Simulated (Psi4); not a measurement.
**SO (sulfur oxide) at UMN15/cc-pVDZ-DK (sfX2C, sweep point 1)**

Aim: the vertical ionisation energy of SO (sulfur oxide) at UMN15/cc-pVDZ-DK (sfX2C, sweep point 1), from 2 runs. 

The results are computed with Psi4 1.11.

## Step 1: The molecule

The species is SO (2 atoms), meant as a triplet with charge 0. SMILES: `O=S`. Geometry: the measured bond length.

Bond lengths: O1–S2 1.481 Å.

## Step 2: A single-point energy at UMN15/cc-pVDZ-DK (sfX2C, sweep point 1)

Contents of calc.dat:

```
memory 1600 MB

molecule {
  0 3
  O      0.000000     0.000000     0.000000
  S      0.000000     0.000000     1.481087
  units angstrom
  symmetry c1
}

set basis cc-pVDZ-DK
set reference uks
set puream true
set scf_type pk
set dft_radial_points 99
set dft_spherical_points 590
set maxiter 150
set relativistic x2c

energy('mn15')
```

Command:

```console
$ psi4 -n 1 calc.dat calc.out
```

calc.out:

```text
[...]
  Running in c1 symmetry.
[...]
  Nuclear repulsion =   45.733088580049660
[...]
  Multiplicity = 3
[...]
  Nalpha       = 13
  Nbeta        = 11
[...]
    Number of basis functions: 32
[...]
    WARNING: The X2C and Dirac Hamiltonians have substatially different eigenvalues!
             This is probably caused by the recontraction of the basis set.
[...]
   @UKS iter   1:  -474.35361187561324   -1.99314e-01   1.54050e-02 DIIS/ADIIS
[...]
   @UKS iter   9:  -474.45256777841701   -3.64014e-09   4.18938e-07 DIIS
[...]
   @S^2 Observed:                2.003566704E+00
[...]
    Orbital Energies [Eh]
    ---------------------
    Alpha Occupied:
       1A    -88.289131     2A    -18.920290     3A     -7.834251
       4A     -5.979111     5A     -5.974301     6A     -5.974301
       7A     -1.129838     8A     -0.708359     9A     -0.496648
      10A     -0.496648    11A     -0.491692    12A     -0.285341
      13A     -0.285341
    Alpha Virtual:
      14A      0.071913    15A      0.454073    16A      0.459949
      17A      0.459949    18A      0.516203    19A      0.553842
      20A      0.553842    21A      0.616923    22A      0.616923
      23A      0.821133    24A      0.991624    25A      0.991624
[...]
  @UKS Final Energy:  -474.45256777841701
   => Energetics <=
    Nuclear Repulsion Energy =             45.7330885800496603
    One-Electron Energy =                -745.4273101799541337
    Two-Electron Energy =                 244.9088717136988294
    DFT Exchange-Correlation Energy =     -19.6672178922113652
    Empirical Dispersion Energy =           0.0000000000000000
    VV10 Nonlocal Energy =                  0.0000000000000000
    Total Energy =                       -474.4525677784170057
[...]
 Multipole Moments:
 ------------------------------------------------------------------------------------
     Multipole            Electronic (a.u.)      Nuclear  (a.u.)        Total (a.u.)
 ------------------------------------------------------------------------------------
 L = 1.  Multiply by 2.5417464519 to convert [e a0] to [Debye]
 Dipole X            :          0.0000000            0.0000000            0.0000000
 Dipole Y            :         -0.0000000            0.0000000           -0.0000000
 Dipole Z            :          0.6062413            0.0082894            0.6145307
 Magnitude           :                                                    0.6145307
[...]
```

Run time: 7.5 s. Hardware: 1 thread of Intel Xeon Platinum 8488C (Sapphire Rapids), shared host; peak memory 0.53 GiB.

## Step 3: The doublet cation

Contents of calc.dat:

```
memory 1600 mb

molecule {
  1 2
  O      0.000000     0.000000     0.000000
  S      0.000000     0.000000     1.481087
  symmetry c1
}

set globals {
  reference            uks
  puream               true
  scf_type             pk
  dft_radial_points    99
  dft_spherical_points 590
  maxiter              150
  relativistic         x2c
}

energy("mn15/cc-pVDZ-DK")
```

Command:

```console
$ psi4 -i calc.dat -o calc.out -n 1
```

calc.out:

```text
[...]
  Running in c1 symmetry.
[...]
  Nuclear repulsion =   45.733088580049660
[...]
  Multiplicity = 2
[...]
  Nalpha       = 12
  Nbeta        = 11
[...]
    Number of basis functions: 32
[...]
    WARNING: The X2C and Dirac Hamiltonians have substatially different eigenvalues!
             This is probably caused by the recontraction of the basis set.
[...]
   @UKS iter   1:  -473.96892633727941    1.85372e-01   1.43257e-02 ADIIS/DIIS
[...]
   @UKS iter  10:  -474.07029422771410   -3.35384e-08   7.14523e-07 DIIS
[...]
   @S^2 Observed:                7.517514837E-01
[...]
    Orbital Energies [Eh]
    ---------------------
    Alpha Occupied:
       1A    -88.707331     2A    -19.314714     3A     -8.243853
       4A     -6.392176     5A     -6.385750     6A     -6.380317
       7A     -1.489845     8A     -1.056380     9A     -0.842327
      10A     -0.838702    11A     -0.814467    12A     -0.628994
    Alpha Virtual:
      13A     -0.477451    14A     -0.253258    15A      0.152651
      16A      0.164768    17A      0.176665    18A      0.205062
      19A      0.208862    20A      0.212735    21A      0.271256
      22A      0.282233    23A      0.515268    24A      0.690989
      25A      0.695954    26A      0.787676    27A      1.351401
[...]
  @UKS Final Energy:  -474.07029422771410
   => Energetics <=
    Nuclear Repulsion Energy =             45.7330885800496603
    One-Electron Energy =                -736.2983464604856181
    Two-Electron Energy =                 235.9285207224882015
    DFT Exchange-Correlation Energy =     -19.4335570697663336
    Empirical Dispersion Energy =           0.0000000000000000
    VV10 Nonlocal Energy =                  0.0000000000000000
    Total Energy =                       -474.0702942277141005
[...]
 Multipole Moments:
 ------------------------------------------------------------------------------------
     Multipole            Electronic (a.u.)      Nuclear  (a.u.)        Total (a.u.)
 ------------------------------------------------------------------------------------
 L = 1.  Multiply by 2.5417464519 to convert [e a0] to [Debye]
 Dipole X            :          0.0000000            0.0000000            0.0000000
 Dipole Y            :         -0.0000000            0.0000000           -0.0000000
 Dipole Z            :          0.9201183            0.0082894            0.9284077
 Magnitude           :                                                    0.9284077
[...]
```

It took 7.5 s on 1 thread of Intel Xeon Platinum 8488C (Sapphire Rapids), shared host; peak memory 0.54 GiB.

## Step 4: Summary of results

Level: UMN15/cc-pVDZ-DK (sfX2C, sweep point 1).

| quantity | value |
| --- | --- |
| triplet SO: total energy | -474.45257 Eh |
| triplet SO: dipole moment | 1.56 D |
| triplet SO: HOMO energy (highest over α and β) | -7.76 eV |
| triplet SO: LUMO energy (lowest over α and β) | -2.34 eV |
| triplet SO: ⟨S²⟩ | 2.004 |
| doublet cation: total energy | -474.07029 Eh |
| doublet cation: HOMO energy (highest over α and β) | -17.12 eV |
| doublet cation: LUMO energy (lowest over α and β) | -12.99 eV |
| doublet cation: ⟨S²⟩ | 0.752 |
| vertical ionisation energy (to the doublet cation) | 10.402 eV |

**Reading.** Removing an electron at fixed nuclei costs 10.40 eV (1004 kJ/mol).
